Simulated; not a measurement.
Computed with an electronic-structure code on PBE0-D4/def2-TZVP structures; ΔE is electronic, products minus reactants. CBS: MP2 limit from def2 TZ/QZ plus the TZ coupled-cluster correction, frozen cores. DFT in def2-TZVPP. One conformer a species, not always the lowest.

`C1=CCNCC1` → `CCCCC#N`  (isomerisation)

`C1=CCNCC1`:

Cartesian coordinates in Å:
```
C 0.068 1.083 0.903
C 0.737 1.240 -0.234
C 0.813 0.163 -1.275
N 0.320 -1.131 -0.839
C -0.891 -1.005 -0.047
C -0.708 -0.160 1.210
H 0.064 1.880 1.642
H 1.253 2.174 -0.440
H 1.848 0.043 -1.613
H 0.250 0.477 -2.166
H 1.035 -1.586 -0.283
H -1.652 -0.541 -0.684
H -1.256 -2.004 0.205
H -0.196 -0.739 1.990
H -1.685 0.106 1.632
```

`CCCCC#N`:

Cartesian coordinates in Å:
```
C -1.397 -1.184 1.082
C -0.259 -0.798 0.155
C -0.248 0.688 -0.163
C 0.894 1.101 -1.093
C 2.204 0.864 -0.506
N 3.229 0.671 -0.022
H -1.390 -2.254 1.296
H -1.324 -0.655 2.036
H -2.368 -0.939 0.642
H 0.699 -1.076 0.608
H -0.332 -1.366 -0.779
H -1.189 0.972 -0.644
H -0.182 1.266 0.764
H 0.840 0.546 -2.035
H 0.824 2.163 -1.344
```

| level | ΔE (kJ/mol) |
| --- | --- |
| CAM-B3LYP-D4 | -50.2 |
| BLYP | -76.5 |
| PBE0 | -38.0 |
| BHLYP | -56.3 |
| HF/def2-SVP | -70.7 |
| CCSD/def2-SVP | -69.0 |
| SCS-MP2/def2-TZVPP | -78.0 |
| CCSD/CBS(def2) | -58.0 |

Question: What does CCSD(T)/CBS give? (Estimate.)

Answer: the program gave: -57.0 kJ/mol. The listed levels differ from it by 6.8, -19.5, 19.0, 0.7, -13.7, -12.0, -21.0, -1.0 kJ/mol.

Largest T1 diagnostic among the species: 0.011.

In def2-TZVPP, CCSD(T) changes the Hartree–Fock value by +16.4 kJ/mol (the triples alone add +1.0 kJ/mol) and MP2 changes it by +10.2 kJ/mol. From PBE to PBE0 (25 % exact exchange), in def2-TZVPP and without D4, ΔE moves by +8.3 kJ/mol.

CCSD(T)/CBS has its own doubt, a few kJ/mol and more with outer-core shells, so smaller differences from it don't rank the levels.

Wall-clock times of runs on species here (15 atoms): PBE0-D4/def2-TZVPP single point (2 runs), 2 to 2.6 s each; CAM-B3LYP-D4/def2-TZVPP single point (2 runs), 2.3 to 2.4 s each; B3LYP-D4/def2-TZVPP single point (2 runs), 2.3 to 2.7 s each; CCSD(T)/def2-TZVPP single point (2 runs), 4.6 to 5.5 s each; PBE0-D4/def2-TZVP relaxation (2 runs), 7.5 to 9.5 s each; PBE0-D4/def2-TZVP vibrational analysis (2 runs), 99 s to 1.8 min each. They ran on one NVIDIA H100 GPU, with 2 threads of AMD EPYC 7R13. The hosts and some GPUs were shared with other jobs. The program was a development build.
